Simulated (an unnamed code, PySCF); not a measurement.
Dimer: CH4 (SMILES C) (first 5 atoms) with C2H4 (SMILES C=C); geometry from B3LYP-D3(BJ)/def2-TZVP.
(charge 0, multiplicity 1):
```xyz
11

C      0.0112    -0.0139    -0.4492
H      0.5747     0.1408     0.4694
H      0.5880     0.3476    -1.2996
H     -0.1927    -1.0766    -0.5752
H     -0.9306     0.5309    -0.3922
C     -0.5213     0.0190     3.2557
C      0.5044     0.0043     4.0937
H     -0.9117    -0.8905     2.8157
H     -1.0121     0.9419     2.9714
H      0.8953     0.9147     4.5320
H      0.9958    -0.9188     4.3765
```

Interaction energies are E(AB) − E(A) − E(B) at the monomers' geometry in the complex; basis-set methods are counterpoise corrected. Rows marked so take none.

Cores are frozen in the correlated methods. CBS: X⁻³ extrapolation of the correlation energy, Hartree–Fock from the larger set. Rows in 6-31G* carry no dispersion term and start afresh at each structure (6-31G* with six Cartesian d functions). MP2/6-31G* freezes PySCF's default core.

The values were computed with the unnamed code; PySCF for 6-31G* rows, the dispersion terms. Values without a source in brackets are computed.

```csv
level,interaction energy (kcal/mol)
PBE/def2-TZVPPD,…
BLYP-D4/def2-TZVPPD,-0.39
B97M-V/def2-TZVPPD,-0.52
MP2/6-31G* (no counterpoise),-0.50
MP2/aug-cc-pVDZ,-0.45
SCS-MP2/aug-cc-pVTZ,-0.32
CCSD/aug-cc-pVDZ,-0.30
CCSD(T)/aug-cc-pVDZ,-0.42
"MP2/CBS(aug-cc-pVDZ, aug-cc-pVTZ) + ΔCCSD(T)/aug-cc-pVDZ",-0.56
```

Task: What belongs in the gaps?

Result: 
- PBE/def2-TZVPPD, interaction energy (kcal/mol): -0.16
